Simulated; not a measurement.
# Reading a saddle point

A first-order saddle point of C3H6O2, singlet, PBE0-D4/def2-TZVP, with one imaginary mode of 2001i cm⁻¹:

| atom | x (Å) | y (Å) | z (Å) |
| --- | --- | --- | --- |
| H1 | 1.3125 | -0.0153 | 1.4258 |
| C2 | 1.7156 | 0.7550 | 0.1854 |
| C3 | 0.4002 | 0.2352 | 0.1913 |
| O4 | -0.3925 | 0.0817 | -0.8311 |
| C5 | -1.5825 | -0.6867 | -0.6259 |
| O6 | 0.0863 | -0.1947 | 1.3620 |
| H7 | 2.2923 | 0.7797 | -0.7321 |
| H8 | 1.7959 | 1.6597 | 0.7863 |
| H9 | -1.3568 | -1.5875 | -0.0557 |
| H10 | -1.9502 | -0.9349 | -1.6187 |
| H11 | -2.3208 | -0.0924 | -0.0874 |

Computed with an electronic-structure code (basis: def2-TZVPP and def2-QZVPP); correlated methods freeze the cores. Extrapolation: Hartree–Fock as exp(−7.88 √X), correlation as X^−2.97.

(1) Which contacts change along the imaginary mode, and what lies on either side? (Judge from chemistry; the calculation decides.)

(2) Which side is lower, and how far does the saddle lie above each? (Judge from chemistry; the value comes from the calculation.)

T1 diagnostic: at most 0.017.

## Answers

(1) By the calculation: The step is C₃H₆O₂ (COC(C)=O) → C₃H₆O₂ (C=C(O)OC). Shortening one way: H1–O6; lengthening the same way: H1–C2.
| pair | one side (Å) | saddle (Å) | other side (Å) |
| --- | --- | --- | --- |
| H1–O6 | 2.56 | 1.24 | 0.96 |
| H1–C2 | 1.09 | 1.51 | 2.44 |

(2) Computed: The side with H1–C2 short is lower by 1.261 eV; the saddle lies 3.212 eV above it and 1.951 eV above the other (CCSD(T) at an estimated basis limit (MP2 extrapolated from triple and quadruple zeta, plus CCSD(T) − MP2 in triple zeta); electronic energies).

For scale, one of the runs: CCSD(T)/def2-TZVPP, 239 basis functions, launched by `dft run in.yaml --threads 4 --pin off --events-out ev --progress --plain --max-ram 9574MiB`. The run took 110 s on 4 CPU threads of a Oxide Virtual Turin-like (shared host), with 5 GiB of host memory at its peak.
